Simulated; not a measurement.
`C/C(Cl)=C/CO` → `[CH2]` (triplet) + `C/C(Cl)=C\O`  (formal loss of a carbene)

Program: an electronic-structure code. Geometries: PBE0-D4/def2-TZVP. ΔE: electronic, gas phase. CBS: MP2 limit from def2 TZ/QZ plus the TZ coupled-cluster correction, frozen cores. This one scheme is used for every species. Double bonds are as drawn, so ΔE can hold a change between cis and trans. Functionals use def2-TZVPP. Triplets are unrestricted, without spin–orbit coupling. Each species was taken in one conformer, which may not be the lowest.

```tsv
species	B2PLYP energy (Eh)
`C/C(Cl)=C/CO`	-691.82090
`[CH2]` (triplet)	-39.12698
`C/C(Cl)=C\O`	-652.53313
```

Task: Work out ΔE.

Result: ΔE = (-39.12698) + (-652.53313) − (-691.82090) = 0.16079 Eh = +4.38 eV. CCSD(T)/CBS gives +4.50 eV.

Largest T1 diagnostic among the species: 0.011.

In def2-TZVPP, CCSD(T) changes the Hartree–Fock value by +1.39 eV (the triples alone add +0.11 eV) and MP2 changes it by +1.52 eV. From PBE to PBE0 (25 % exact exchange), in def2-TZVPP and without D4, ΔE moves by −0.06 eV. The D4 term adds +0.11 eV with B3LYP and +0.06 eV with PBE0; it sums over pairs of atoms, weighted by their polarisabilities, and B3LYP, whose exchange is more repulsive, gets the larger term.

B3LYP here is the variant with VWN-RPA as its local correlation; programs differ in this.

Wall times of runs on species here (3 to 13 atoms): PBE0-D4/def2-TZVPP single point (3 runs), 0.5 to 10 s each on 2 to 4 threads, plus one NVIDIA H100 GPU for one of the runs; PBE0-D4/def2-TZVP vibrational analysis (2 runs), 1.9 s to 2 min each on 2 to 4 threads. They ran on AMD EPYC 7R13 or Intel Xeon Platinum 8259CL. The hosts and some GPUs were shared with other jobs. The program was a development build.
